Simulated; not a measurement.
The input, for the program:

```yaml
crystal:
  periodic: [false, false, false]
  atoms:
    - {symbol: Ge, position_ang: [0.000000, -0.026956, 0.010694]}
    - {symbol: H, position_ang: [0.000000, 1.199829, -2.115810]}
    - {symbol: H, position_ang: [0.000000, 0.742863, 1.345095]}
basis:
  gaussian: {orbitals: cc-pVDZ}
magnetization: {spin_polarized: false, initial_magnetization: 2}
correlation: {method: fic_nevpt4_sd, electrons: outside_noble_gas, active_space: {window: {electrons: 6, orbitals: 6}, shells: [{species: Ge, l: s, shell: 4}, {species: Ge, l: p, shell: 4}, {species: H, l: s, shell: 1}]}}
```

```sh
$ dft run in.yaml --threads 1 --pin off --events-out ev --progress --plain --max-ram 2393MiB
```

Q: Roughly how long does this take on 1 thread of Arm Neoverse V1, shared host, and how much host memory?

A: 1.8 s wall and 0.1 GiB.

```
692 factors; integrals over basis functions are off by at most 1.3e-7 eV
mean field evaluation 1: about -56499.5846 eV, gradient 6.1e0 eV
mean field evaluation 2: about -56499.5952 eV, gradient 6.1e0 eV
mean field evaluation 4: about -56500.1209 eV, gradient 1.3e0 eV
mean field evaluation 8: about -56499.9119 eV, gradient 1.3e0 eV
mean field evaluation 16: about -56500.5235 eV, gradient 1.4e-6 eV
mean field evaluation 32: about -56499.9184 eV, gradient 2.8e-1 eV
mean field evaluation 64: about -56499.9992 eV, gradient 1.1e0 eV
mean field -56500.52347211 eV, -2076.3559401698 hartree, gradient 1.4e-6 eV, S^2 2.000000; 7 other end points of the search recorded, 0 dependent functions left out
reference -56500.52347211 eV, -2076.3559401698 hartree; 18, 16 occupied and 19, 21 virtual orbitals, 692 factors
state -56501.63472428 eV, -2076.3967779337 hartree
state -56501.63472428 eV, -2076.3967779337 hartree; corrected -56503.17325432 eV, -2076.4533178700 hartree
Total energy: -56503.17325432 eV, -2076.4533178700 hartree
Checks for a lower state left out: starts, orbital_swaps
```

For the same geometry and basis full CI lies 61.5 meV lower.
